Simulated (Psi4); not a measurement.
# C3H6FN (SMILES [H]/N=C(/C)CF): wB97X-D/6-31G(d) (density fitting, Cartesian functions, sweep point 1)

Wanted: energy and forces of C3H6FN. Input form: a Python script.

Program for the calculation: Psi4 1.11.

5 further runs of the same task are left out: 5 set aside as unsound or not needed.

### Step 1. The system as given

C3H6FN: 11 atoms, total charge 0, spin state singlet. SMILES: `[H]/N=C(/C)CF`. The shape is that of a PBE0-D4/def2-TZVP optimisation. This is one conformer, not always the lowest.

Bond lengths: C1–C2 1.495 Å, C2–N3 1.263 Å, C2–C4 1.506 Å, C4–F5 1.374 Å, C1–H6 1.088 Å, C1–H7 1.094 Å, C1–H8 1.094 Å, N3–H9 1.021 Å, C4–H10 1.096 Å, C4–H11 1.096 Å. Some angles: C1–C2–N3 121.1°, C1–C2–C4 114.9°, N3–C2–C4 124.0°, C2–C4–F5 111.5°, C2–C1–H6 109.5°, C2–C1–H7 110.9°, C2–C1–H8 110.9°, C2–N3–H9 110.1°, C2–C4–H10 110.1°, C2–C4–H11 110.1°.

### Step 2. Energy and gradient at wB97X-D/6-31G(d) (density fitting, Cartesian functions, sweep point 1)

File run.py:

```python
import psi4

psi4.set_memory('1600 MB')
psi4.set_num_threads(1)
psi4.set_output_file('run.log', False)

mol = psi4.geometry("""
0 1
C     -0.851800    -0.106700     1.125200
C      0.034900     0.427900     0.047300
N      0.281100     1.663300    -0.042300
C      0.588800    -0.610700    -0.891500
F      1.391000    -0.044000    -1.852300
H     -1.197600     0.713600     1.751300
H     -0.318300    -0.833200     1.745700
H     -1.717000    -0.623300     0.698700
H      0.901000     1.841000    -0.834400
H     -0.229100    -1.140600    -1.392700
H      1.182500    -1.344300    -0.334400
units angstrom
symmetry c1
""")

psi4.set_options(dict(basis='6-31G*', scf_type='df', guess='sad'))

E, wfn = psi4.gradient("wb97x-d", molecule=mol, return_wfn=True)
print('gradient / Eh bohr^-1')
print(E.np.round(6))
print(f'energy = {wfn.energy():.10f} Eh')
for k, v in sorted(psi4.core.scalar_variables().items()):
    print(f'{k:45s} {v:18.10f}')
```

Started as:

```bash
$ python run.py
```

run.log:

```text
[...]
  Running in c1 symmetry.
[...]
  Nuclear repulsion =  175.989530629835599
[...]
  Multiplicity = 1
[...]
  Nalpha       = 20
  Nbeta        = 20
[...]
    Number of basis functions: 87
[...]
   @DF-RKS iter   1:  -272.22269140676758   -5.65596e-01   7.30955e-03 ADIIS/DIIS
[...]
   @DF-RKS iter  12:  -272.41550875832399   -2.21689e-12   6.05245e-09 DIIS
[...]
    Orbital Energies [Eh]
    ---------------------
    Doubly Occupied:
       1A    -24.819925     2A    -14.432193     3A    -10.383248
       4A    -10.351653     5A    -10.300785     6A     -1.306049
       7A     -1.012020     8A     -0.858305     9A     -0.803050
      10A     -0.644925    11A     -0.608764    12A     -0.596500
      13A     -0.592726    14A     -0.515532    15A     -0.497646
      16A     -0.485854    17A     -0.446971    18A     -0.441664
      19A     -0.383837    20A     -0.343685
[...]
  @DF-RKS Final Energy:  -272.41550875832399
   => Energetics <=
    Nuclear Repulsion Energy =            175.9895306298355990
    One-Electron Energy =                -720.3116661243502676
    Two-Electron Energy =                 296.7122754333882426
    DFT Exchange-Correlation Energy =     -24.8018747843950145
    Empirical Dispersion Energy =          -0.0037739128025694
    VV10 Nonlocal Energy =                  0.0000000000000000
    Total Energy =                       -272.4155087583239947
[...]
 Multipole Moments:
 ------------------------------------------------------------------------------------
     Multipole            Electronic (a.u.)      Nuclear  (a.u.)        Total (a.u.)
 ------------------------------------------------------------------------------------
 L = 1.  Multiply by 2.5417464519 to convert [e a0] to [Debye]
 Dipole X            :          4.0118503           -4.2409245           -0.2290742
 Dipole Y            :          1.3388778           -2.3595852           -1.0207074
 Dipole Z            :         -5.0893659            5.1973597            0.1079937
 Magnitude           :                                                    1.0516564
[...]
  -Total Gradient:
     Atom            X                  Y                   Z
    ------   -----------------  -----------------  -----------------
       1        0.001972483021     0.001455223064    -0.002413543931
       2       -0.000814611707     0.002594537986     0.001608495123
       3        0.000211103630    -0.009834203517    -0.002196090331
       4       -0.000946695263     0.005044363644     0.002205275323
       5       -0.001876484886    -0.003204481466     0.001893955322
       6        0.000674742664    -0.001278603885    -0.001168417465
       7       -0.000836983994     0.001024493074    -0.001248170631
       8        0.001615523113     0.000684776113     0.000592724579
       9       -0.001252299969     0.000951607263     0.001849200677
      10        0.000989657272     0.000919803666     0.000002751213
      11       -0.000078466381     0.001067881525    -0.000805656934
[...]
```

The script printed:

```text
gradient / Eh bohr^-1
[[ 1.972e-03  1.455e-03 -2.414e-03]
 [-8.150e-04  2.595e-03  1.608e-03]
 [ 2.110e-04 -9.834e-03 -2.196e-03]
 [-9.470e-04  5.044e-03  2.205e-03]
 [-1.876e-03 -3.204e-03  1.894e-03]
 [ 6.750e-04 -1.279e-03 -1.168e-03]
 [-8.370e-04  1.024e-03 -1.248e-03]
 [ 1.616e-03  6.850e-04  5.930e-04]
 [-1.252e-03  9.520e-04  1.849e-03]
 [ 9.900e-04  9.200e-04  3.000e-06]
 [-7.800e-05  1.068e-03 -8.060e-04]]
energy = -272.4155087583 Eh
CURRENT ENERGY                                   -272.4155087583
CURRENT REFERENCE ENERGY                         -272.4155087583
DD SOLVATION ENERGY                                 0.0000000000
DFT FUNCTIONAL TOTAL ENERGY                      -272.4117348455
DFT TOTAL ENERGY                                 -272.4155087583
DFT VV10 ENERGY                                     0.0000000000
DFT XC ENERGY                                     -24.8018747844
DISPERSION CORRECTION ENERGY                       -0.0037739128
GRID ELECTRONS ALPHA                               20.0000190341
GRID ELECTRONS BETA                                20.0000190341
GRID ELECTRONS TOTAL                               40.0000380683
NUCLEAR REPULSION ENERGY                          175.9895306298
ONE-ELECTRON ENERGY                              -720.3116661244
PCM POLARIZATION ENERGY                             0.0000000000
PE ENERGY                                           0.0000000000
SCF ITERATION ENERGY                             -272.4155087583
SCF ITERATIONS                                     12.0000000000
SCF TOTAL ENERGY                                 -272.4155087583
TWO-ELECTRON ENERGY                               296.7122754334
WB97X-D DISPERSION CORRECTION ENERGY               -0.0037739128
XC GRID RADIAL POINTS                              75.0000000000
XC GRID SPHERICAL POINTS                          302.0000000000
XC GRID TOTAL POINTS                           234141.0000000000
```

Wall time 11 s (1 thread of Intel Xeon Platinum 8488C (Sapphire Rapids), shared host); peak memory 0.84 GiB.

### Step 3. Summary of results

At wB97X-D/6-31G* (density fitting, Cartesian functions, sweep point 1):

| quantity | value |
| --- | --- |
| total energy | -272.41551 Eh |
| dipole moment | 2.67 D |
| HOMO energy | -9.35 eV |
| LUMO energy | 2.19 eV |
| HOMO–LUMO gap | 11.55 eV |
| dispersion energy | -9.91 kJ/mol |
| largest force on an atom | 0.518 eV/Å |

The largest force is 0.52 eV/Å: the shape isn't a stationary point for this species at this level.
